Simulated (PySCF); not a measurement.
Ionisation and electron attachment of `CO[C@H](F)C#N` (C3H4FNO)

System: `CO[C@H](F)C#N` (C3H4FNO). Numbering: `[CH3:1][O:2][C@H:3]([F:4])[C:5]#[N:6]`

These are calculated values, B3LYP-D3(BJ)/ma-def2-TZVP in PySCF (grid level 2) at geometries from PBE0-D3(BJ)/def2-SVP. Zero-point and thermal terms (298.15 K, 1 bar) come from unscaled GFN2-xTB harmonic frequencies, with soft modes damped to free rotors in the entropy. These were taken at the GFN2-xTB minima.

Frontier levels of the parent: HOMO -9.06 eV, LUMO -0.71 eV.

Oxidation to the radical cation:
- Vertical ionisation energy (electronic): 11.54 eV
- Adiabatic ionisation energy (with zero-point energy): 10.92 eV
- Adiabatic, electronic part: 11.00 eV
- Vertical gap at the product's structure: 10.39 eV
- Inner reorganisation energy (four-point): 1154 meV
- Relaxation of product / of parent: 538 / 615 meV
- ⟨S²⟩ of the product: 0.755
- Largest spin populations: O2 0.63, H (on C1) 0.10, N6 0.08, H (on C1) 0.08
- Largest changes of atomic charge: O2 0.32, N6 0.17, H (on C1) 0.14, H (on C3) 0.10
- Distances that move most (Å): O2–C3 1.356 → 1.439; C3–F4 1.369 → 1.314; C1–O2 1.411 → 1.374; C1–H 1.096 → 1.119
- Potential in dichloromethane: 8.47 V absolute, 3.89 V against Fc+/Fc computed at 4.58 V (solvation -24 → -259 kJ/mol)
- Potential in THF: 8.53 V absolute, 3.91 V against Fc+/Fc computed at 4.62 V (solvation -23 → -251 kJ/mol)

Vertical electron affinity to the radical anion: -0.46 eV. The product does not keep its bonds on relaxation, so no adiabatic value is given. The value is negative, so the extra electron is not bound, and the number hangs on the basis.

Solvents are IEF-PCM continua (electrostatics only, gas-phase structures); absolute potentials refer to an electron at rest in vacuum. Fc+/Fc in dichloromethane, 4.58 V, is B3LYP-D3(BJ)/ma-def2-TZVP on PBE0-D3(BJ)/def2-SVP structures with GFN2-xTB thermal terms (carried over from another solvent by the shift found with PBE0). Benchmark calculations put it near 5.0 V in acetonitrile and DMSO, so it is about 0.4 V low, and the value against it can read up to that much too high. Fc+/Fc in THF, 4.62 V, is B3LYP-D3(BJ)/ma-def2-TZVP on PBE0-D3(BJ)/def2-SVP structures with GFN2-xTB thermal terms. Benchmark calculations put it near 5.0 V in acetonitrile and DMSO, so it is about 0.4 V low, and the value against it can read up to that much too high.

Timing: the PySCF run behind this (10 atoms in its input) needed 9.5 min on one thread of Arm Neoverse V2, with a peak memory of 0.73 GiB. The host was shared with other jobs, which can slow a run.
